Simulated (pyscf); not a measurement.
Four-centre exchange: O=SiH–OH + hydrogen chloride (HCl) → O=SiH–OH + hydrogen chloride (HCl)

Gas phase, singlet surface, charge 0. Bonds broken: O3–H7, H5–Cl6. Bonds formed: O3–H5, Cl6–H7. Structures and frequencies: ωB97X-D3(BJ)/def2-SVP in PySCF. MP2 and CC: frozen core, UHF for open shells. ΔMP2 is the change of the MP2 total energy from the triple- to the quadruple-zeta basis.

Transition state (Å):

```xyz
7

O     -1.1895    -0.8516     2.3832
Si    -1.3770    -0.7662     0.8811
O     -0.1033    -0.7608    -0.2212
H     -2.5921    -0.6950     0.0553
H      0.0423    -0.2609    -1.1813
Cl     1.6050     0.5586    -1.5167
H      0.9321    -0.3773    -0.1600
```

One imaginary mode, 1542i cm⁻¹; descent along it reached the two sides named.

| bond | change | reactant side (Å) | saddle | product side |
|---|---|---|---|---|
| O3–H7 | breaks | 0.967 | 1.106 | 1.999 |
| H5–Cl6 | breaks | 1.291 | 1.796 | 3.3 |
| O3–H5 | forms | 1.974 | 1.092 | 0.966 |
| Cl6–H7 | forms | 4.0 | 1.780 | 1.291 |

Electronic energies relative to the separated reactants (eV):

```csv
level,barrier,reaction energy,reverse barrier
ωB97X-D3(BJ)/def2-TZVP,1.64,0.00,1.64
PBE/def2-TZVP,1.30,0.00,1.30
r²SCAN/def2-TZVP,1.42,0.00,1.42
B3LYP-D3(BJ)/def2-TZVP,1.50,0.00,1.50
PBE0-D3(BJ)/def2-TZVP,1.45,0.00,1.45
M06-2X/def2-TZVP,1.57,0.00,1.57
ωB97M-D3(BJ)/def2-TZVP,1.60,0.00,1.60
HF/def2-TZVP,2.29,0.00,2.29
MP2/def2-QZVPP,1.59,0.00,1.59
CCSD/def2-TZVPP,1.85,0.00,1.85
CCSD(T)/def2-TZVPP,1.74,0.00,1.74
CCSD(T)/def2-TZVPP + ΔMP2(QZVPP),1.69,0.00,1.69
```

With CCSD(T)/def2-TZVPP + ΔMP2(QZVPP) energies and thermal terms (ideal gas, 1 atm, RRHO with modes under 100 cm⁻¹ raised to 100, one conformer, R ln 2 for chiral ones without a mode under 150 cm⁻¹), in eV:

| T (K) | ΔH‡ | ΔG‡ | ΔH | ΔG |
|---|---|---|---|---|
| 298 | 1.62 | 2.02 | 0.00 | 0.00 |
| 600 | 1.61 | 2.43 | 0.00 | 0.00 |
| 900 | 1.62 | 2.84 | 0.00 | 0.00 |
| 1200 | 1.64 | 3.24 | 0.00 | 0.00 |

The same reactants have a lower exit, to O=SiH–Cl + H₂O (highest point, the separated products, at +0.31 eV at ωB97M-D3(BJ)/def2-TZVP, against +1.60 eV here). O=SiH–OH lies 0.43 eV over its isomer HO–Si:–OH [singlet] (electronic energy, ωB97M-D3(BJ)/def2-TZVP). This is the saddle that the search found; another between the same sides may lie lower. The CCSD(T) − MP2 part came from the unnamed code, without density fitting, on the same reference.
